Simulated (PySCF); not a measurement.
CH2F2, triplet, at the geometry of the source list (a higher spin typed on purpose: for a closed-shell molecule this is an excited state). Base run: R2SCAN/def2-SV(P) in PySCF.

Input for PySCF:
```python
from pyscf import gto, scf, dft

mol = gto.M(
    atom='''
F    -1.066300   -0.744400   -0.067500
C    -0.002300    0.074600    0.008200
F     1.109400   -0.676100   -0.088800
H    -0.008300    0.572800    0.987100
H    -0.032500    0.773100   -0.839000
''',
    basis='def2-sv(p)',
    charge=0,
    spin=2,
    verbose=4,
)

mf = dft.UKS(mol)
mf.xc = 'r2scan'
mf.kernel()
```

The base run was repeated with changes; each row names its change, and settings that it needs were set with it.

```json
[
 {"change": "base", "E (Eh)": "-238.33271", "HOMO (eV)": "-0.37", "dipole (D)": "1.33", "<S^2>": "2.003", "core-seconds (rough)": "6"},
 {"change": "functional = b3lyp", "E (Eh)": "-238.43692", "HOMO (eV)": "-0.78", "dipole (D)": "1.09", "<S^2>": "2.002", "core-seconds (rough)": "3"},
 {"change": "functional = tpssh", "E (Eh)": "-238.43478", "HOMO (eV)": "-0.45", "dipole (D)": "1.22", "<S^2>": "2.003", "core-seconds (rough)": "7"},
 {"change": "functional = wb97x_v", "E (Eh)": "-238.33684", "HOMO (eV)": "-2.65", "dipole (D)": "1.02", "<S^2>": "2.003", "core-seconds (rough)": "100"},
 {"change": "functional = b97-1", "E (Eh)": "-238.36264", "HOMO (eV)": "-0.65", "dipole (D)": "1.10", "<S^2>": "2.003", "core-seconds (rough)": "3"},
 {"change": "functional = mn15", "E (Eh)": "-238.19559", "HOMO (eV)": "-1.25", "dipole (D)": "0.83", "<S^2>": "2.002", "core-seconds (rough)": "5"},
 {"change": "functional = bhandhlyp", "E (Eh)": "-238.31040", "HOMO (eV)": "-1.66", "dipole (D)": "0.86", "<S^2>": "2.005", "core-seconds (rough)": "3"},
 {"change": "functional = scan", "E (Eh)": "-238.36953", "HOMO (eV)": "-0.40", "dipole (D)": "1.27", "<S^2>": "2.003", "core-seconds (rough)": "5"},
 {"change": "functional = hse06", "E (Eh)": "-238.21827", "HOMO (eV)": "-0.61", "dipole (D)": "1.08", "<S^2>": "2.003", "core-seconds (rough)": "6"},
 {"change": "functional = pbe", "E (Eh)": "-238.21563", "HOMO (eV)": "-0.12", "dipole (D)": "1.25", "<S^2>": "2.001", "core-seconds (rough)": "3"},
 {"change": "functional = b97m_v", "E (Eh)": "-238.34697", "HOMO (eV)": "-0.03", "dipole (D)": "1.11", "<S^2>": "2.002", "core-seconds (rough)": "90"},
 {"change": "functional = tpss", "E (Eh)": "-238.46738", "HOMO (eV)": "-0.11", "dipole (D)": "1.30", "<S^2>": "2.002", "core-seconds (rough)": "7"},
 {"change": "functional = pw6b95", "E (Eh)": "-238.68124", "HOMO (eV)": "-0.95", "dipole (D)": "0.96", "<S^2>": "2.003", "core-seconds (rough)": "5"}
]
```

Totals shift with the method and basis; they matter in differences.

Open shells are given as the SCF converged; they aren't shown to be the lowest states, and a large step between rows can be another state.
